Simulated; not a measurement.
**SiPO (doublet): wave-function methods side by side at a displaced geometry (v1), cc-pVDZ**

One table from this session's results is given with a row withheld; the runs are named, their logs left out.

Computed with an electronic-structure code, Gaussian basis. Level: cc-pVDZ, core rule «outside noble gas», up to 11 orbitals frozen.

To be run: UHF; CCSD(T) on ROHF; CCSD(T) on UHF; BCCD(T) on ROHF; CISD as a restricted active space (open shells left free, so some higher excitations enter); CCSDT(Q) on ROHF; CCSDT(Q) on UHF.

34 further runs of the same task are left out: 8 for a known fault of the program, 13 that didn't finish, 13 set aside as unsound or not needed. Runs told in other sessions of the task aren't counted.

**The system**

The geometry is a PBE0/def2-TZVP stationary point (not a proven minimum) with its atoms shifted at random (size 0.040 Å).

3 atoms, charge 0, spin multiplicity 2.

Atoms are counted from 1 here; the program's logs count them from 0.

Bond lengths: P1–O2 1.608 Å, O2–Si3 1.587 Å. Angles: P1–O2–Si3 176.8°.

Set-up of the first run:

in.yaml reads:

```yaml
crystal:
  periodic: [false, false, false]
  atoms:
    - {symbol: P, position_ang: [-0.015433, -0.009008, -1.600460]}
    - {symbol: O, position_ang: [-0.016266, -0.025151, 0.007887]}
    - {symbol: Si, position_ang: [0.031698, 0.034159, 1.592573]}
basis:
  gaussian: {orbitals: cc-pVDZ}
magnetization: {spin_polarized: true, initial_magnetization: 1}
hamiltonian: {xc: hf}
output: {orbitals: {seedname: orbitals}}
```

Launch:

```
$ dft run in.yaml --threads 1 --pin off --events-out ev --progress --plain --max-ram 2393MiB
```

Steps of the session up to this table: UHF; CCSD(T) on ROHF; CCSD(T) on UHF; BCCD(T) on ROHF; CISD as a restricted active space (open shells left free, so some higher excitations enter); CCSDT(Q) on ROHF; CCSDT(Q) on UHF.

One table of the session follows, with a row left open; its other results are not shown here.

It belongs to the step «Misses and costs». 

```
   method  from RCCSDT(Q) (meV)
     ROHF              +11686.8
      UHF               +9899.5
     RMP2               +1465.5
     UMP2               +1385.9
     CISD               +2257.5
    RCCSD                +678.6
    UCCSD                +486.2
 RCCSD(T)                +120.1
 UCCSD(T)                +182.2
  BCCD(T)                +163.7
   RCCSDT                 +88.8
   UCCSDT                 +76.5
RCCSDT(Q)                     0
UCCSDT(Q)                     ?
```

**Question.** Estimate the row for UCCSDT(Q).

**Answer.** from RCCSDT(Q) (meV): +6.1. In the column «from RCCSDT(Q) (meV)» it lies between RCCSDT(Q) (0) and UCCSDT (+76.5).

The program flags RCCSD(T), BCCD(T), RCCSDT(Q) as in doubt (see the logs), so the zero of the table is itself unsure.

Limits of these values: The determinant of CCSD(T) (⟨S²⟩ 1.74) is far from a pure spin state, so its energy mixes those of several spin states; high orders of coupled cluster remove much of that, low ones don't. The report flags that the cluster equations may have other roots. The determinant of CCSDT(Q) (⟨S²⟩ 1.74) is far from a pure spin state, so its energy mixes those of several spin states; high orders of coupled cluster remove much of that, low ones don't. The program flags RCCSD(T), BCCD(T), RCCSDT(Q) as in doubt, so the zero of the table is itself unsure. Warnings: spin contamination; large T1 diagnostic. Restricted and unrestricted rows rest on different reference determinants; a gap between their highest levels can come from leftover correlation error, from unlike frozen cores or from another state. Warnings in the runs' records: large orbital response.

Time and hardware: 7 timed runs behind this (inputs of 3 atoms) took 4.4 s to 2.1 min of wall time each (median 39 s), on one thread of Arm Neoverse V1. Of these: BCCD(T)/cc-pVDZ, 33 s; CCSD(T)/cc-pVDZ (2 runs), 39 to 46 s each; CCSDT(Q)/cc-pVDZ (2 runs), 1.9 to 2.1 min each. This isn't a like-for-like benchmark. The hosts were shared, so the times are rough. The program was a development build.
